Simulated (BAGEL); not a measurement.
# HF/STO-3G (density fitting with qzvpp-jkfit) run of C4H3S− (SMILES C#C/C=C/[S-])

Aim: the vertical singlet–triplet gap of C4H3S− at HF/STO-3G (density fitting with qzvpp-jkfit), from 2 runs. 

The results are computed with BAGEL 1.2.2.

1 further run of the same task is left out (set aside as unsound or not needed). Runs told in other sessions of the task aren't counted.

### 1 Starting point

The species is C4H3S− (8 atoms), meant as a singlet with charge -1. As SMILES, `C#C/C=C/[S-]`. Geometry: relaxed at GFN2-xTB.

Bond lengths: C1–C2 1.208 Å, C2–C3 1.395 Å, C3–C4 1.358 Å, C4–S5 1.692 Å, C1–H6 1.050 Å, C3–H7 1.084 Å, C4–H8 1.092 Å. Angles: C1–C2–C3 178.8°, C2–C3–C4 123.1°, C3–C4–S5 126.1°, C2–C1–H6 177.9°, C2–C3–H7 117.2°, C4–C3–H7 119.8°, C3–C4–H8 118.1°, S5–C4–H8 115.8°.

### 2 A single-point energy at HF/STO-3G (density fitting with qzvpp-jkfit)

The input, job.json:

```json
{ "bagel" : [

{
  "title" : "molecule",
  "basis" : "sto-3g",
  "df_basis" : "qzvpp-jkfit",
  "angstrom" : true,
  "geometry" : [
    { "atom" : "C", "xyz" : [      -0.507730,       0.863020,       1.935300 ] },
    { "atom" : "C", "xyz" : [      -0.007200,       0.432730,       0.923440 ] },
    { "atom" : "C", "xyz" : [       0.588850,      -0.040720,      -0.245210 ] },
    { "atom" : "C", "xyz" : [      -0.114170,      -0.609280,      -1.258350 ] },
    { "atom" : "S", "xyz" : [       0.529470,      -1.209480,      -2.703730 ] },
    { "atom" : "H", "xyz" : [      -0.957400,       1.202860,       2.821630 ] },
    { "atom" : "H", "xyz" : [       1.665360,       0.059110,      -0.327060 ] },
    { "atom" : "H", "xyz" : [      -1.197170,      -0.698240,      -1.146020 ] }
  ]
},

{ "title" : "hf", "charge" : -1 },

{ "title" : "print", "file" : "orbitals.molden", "orbitals" : true }

]}
```

Command:

```sh
$ BAGEL_NUM_THREADS=1 BAGEL job.json > job.out
```

The log of the run:

```text
* using 1 threads per process

  ===============================================================
  ===============================================================

  *** Geometry ***

  { "atom" : "C", "xyz" : [     -0.959471,      1.630871,      3.657187 ] },
  { "atom" : "C", "xyz" : [     -0.013606,      0.817741,      1.745049 ] },
  { "atom" : "C", "xyz" : [      1.112765,     -0.076950,     -0.463380 ] },
  { "atom" : "C", "xyz" : [     -0.215750,     -1.151372,     -2.377937 ] },
  { "atom" : "S", "xyz" : [      1.000553,     -2.285586,     -5.109309 ] },
  { "atom" : "H", "xyz" : [     -1.809224,      2.273076,      5.332108 ] },
  { "atom" : "H", "xyz" : [      3.147074,      0.111702,     -0.618054 ] },
  { "atom" : "H", "xyz" : [     -2.262323,     -1.319482,     -2.165664 ] },

  Number of auxiliary basis functions:      482

  Since a DF basis is specified, we compute 2- and 3-index integrals:
    o Being stored without compression. Storage requirement is 0.004 GB

  Number of basis functions:       32
  Number of electrons      :       43

    * METHOD: MOLECULE                             0.15

  *** RHF ***

  === Nuclear Repulsion ===
   162.8020644377

      * DIIS with orbital gradients will be used.

  === RHF iteration (sto-3g) ===
      0       -544.17019462          0.01221488           0.02
      1       -544.24614273          0.00537964           0.02
      2       -544.25627111          0.00179404           0.02
      3       -544.25756209          0.00080866           0.02
      4       -544.25777056          0.00026183           0.02
      5       -544.25782434          0.00010388           0.02
      6       -544.25783343          0.00004594           0.02
      7       -544.25783503          0.00002065           0.02
      8       -544.25783545          0.00000858           0.02
      9       -544.25783551          0.00000467           0.02
     10       -544.25783552          0.00000182           0.02
     11       -544.25783552          0.00000080           0.02
     12       -544.25783552          0.00000028           0.02
     13       -544.25783552          0.00000012           0.02
     14       -544.25783552          0.00000004           0.02
     15       -544.25783552          0.00000002           0.02
     16       -544.25783552          0.00000001           0.02
    * SCF iteration converged.

    * Permanent dipole moment:
           (    0.348409,    -0.322022,    -0.803547) a.u.

    * METHOD: HF                                   0.36

    * METHOD: PRINT                                0.00

  ===============================================================
```

Run time: 0.76 s. Hardware: 1 thread of Arm Neoverse V2, shared host; peak memory 0.083 GiB.

### 3 The triplet, same level

The input, input.json:

```json
{ "bagel" : [

{
  "title" : "molecule",
  "basis" : "sto-3g",
  "df_basis" : "qzvpp-jkfit",
  "angstrom" : true,
  "geometry" : [
    { "atom" : "C", "xyz" : [   -0.507730,    0.863020,    1.935300 ] },
    { "atom" : "C", "xyz" : [   -0.007200,    0.432730,    0.923440 ] },
    { "atom" : "C", "xyz" : [    0.588850,   -0.040720,   -0.245210 ] },
    { "atom" : "C", "xyz" : [   -0.114170,   -0.609280,   -1.258350 ] },
    { "atom" : "S", "xyz" : [    0.529470,   -1.209480,   -2.703730 ] },
    { "atom" : "H", "xyz" : [   -0.957400,    1.202860,    2.821630 ] },
    { "atom" : "H", "xyz" : [    1.665360,    0.059110,   -0.327060 ] },
    { "atom" : "H", "xyz" : [   -1.197170,   -0.698240,   -1.146020 ] }
  ]
},
{ "title" : "uhf", "charge" : -1, "nopen" : 2 },
{ "title" : "print", "file" : "orbitals.molden", "orbitals" : true }

]}
```

Command:

```sh
$ BAGEL_NUM_THREADS=1 BAGEL input.json > input.out
```

The log of the run:

```text
* using 1 threads per process

  ===============================================================
  ===============================================================

  *** Geometry ***

  { "atom" : "C", "xyz" : [     -0.959471,      1.630871,      3.657187 ] },
  { "atom" : "C", "xyz" : [     -0.013606,      0.817741,      1.745049 ] },
  { "atom" : "C", "xyz" : [      1.112765,     -0.076950,     -0.463380 ] },
  { "atom" : "C", "xyz" : [     -0.215750,     -1.151372,     -2.377937 ] },
  { "atom" : "S", "xyz" : [      1.000553,     -2.285586,     -5.109309 ] },
  { "atom" : "H", "xyz" : [     -1.809224,      2.273076,      5.332108 ] },
  { "atom" : "H", "xyz" : [      3.147074,      0.111702,     -0.618054 ] },
  { "atom" : "H", "xyz" : [     -2.262323,     -1.319482,     -2.165664 ] },

  Number of auxiliary basis functions:      482

  Since a DF basis is specified, we compute 2- and 3-index integrals:
    o Being stored without compression. Storage requirement is 0.004 GB

  Number of basis functions:       32
  Number of electrons      :       43

    * METHOD: MOLECULE                             0.15

  *** Open-shell HF ***

  === Nuclear Repulsion ===
   162.8020644377

      * DIIS with orbital gradients will be used.

  === UHF iteration (sto-3g) ===
      0       -544.07856779          0.01982563           0.04
      1       -544.15606566          0.00819220           0.04
      2       -544.17053249          0.00341494           0.04
      3       -544.17607484          0.00282106           0.04
      4       -544.17966052          0.00166203           0.04
      5       -544.18177471          0.00086585           0.03
      6       -544.18267722          0.00023861           0.03
      7       -544.18295955          0.00013426           0.04
      8       -544.18328867          0.00006145           0.04
      9       -544.18347288          0.00004890           0.04
     10       -544.18355557          0.00005030           0.04
     11       -544.18350152          0.00005052           0.04
     12       -544.18356742          0.00004936           0.04
     13       -544.18378754          0.00004073           0.04
     14       -544.18397809          0.00001500           0.04
     15       -544.18398043          0.00000867           0.04
     16       -544.18398175          0.00000339           0.04
     17       -544.18398204          0.00000286           0.04
     18       -544.18398204          0.00000132           0.04
     19       -544.18398205          0.00000076           0.04
     20       -544.18398205          0.00000050           0.04
     21       -544.18398206          0.00000021           0.03
     22       -544.18398206          0.00000014           0.04
     23       -544.18398206          0.00000013           0.04
     24       -544.18398206          0.00000012           0.04
     25       -544.18398206          0.00000010           0.03
     26       -544.18398206          0.00000008           0.03
     27       -544.18398206          0.00000005           0.03
     28       -544.18398206          0.00000003           0.03
     29       -544.18398206          0.00000001           0.04
    * SCF iteration converged.

    * S^2 (UHF) is 2.1972

    * Permanent dipole moment:
           (   -0.168230,     0.000890,     0.022208) a.u.

    * METHOD: UHF                                  1.14

    * METHOD: PRINT                                0.00

  ===============================================================
```

It took 1.5 s on 1 thread of Arm Neoverse V2, shared host; peak memory 0.083 GiB.

### 4 Results

At HF/STO-3G (density fitting with qzvpp-jkfit):

```
                                                      quantity          value
                                         singlet: total energy  -544.25784 Eh
                                          singlet: HOMO energy        2.47 eV
                                          singlet: LUMO energy       13.53 eV
singlet: HOMO–LUMO gap (to an unbound level, set by the basis)       11.06 eV
                                         triplet: total energy  -544.18398 Eh
                                                 triplet: ⟨S²⟩          2.197
              vertical energy of the triplet above the singlet       2.010 eV
```

**Reading.** At this shape the triplet lies 2.01 eV (194 kJ/mol) above the singlet. In a minimal basis such a difference can be off by several eV, whatever the method. The HOMO (singlet) lies at positive energy, 2.47 eV: the electron is unbound at this level or held by a compact basis; values depend on the basis. ⟨S²⟩ (triplet) is 2.20 where a pure triplet has 2.00: the reference is spin-contaminated.
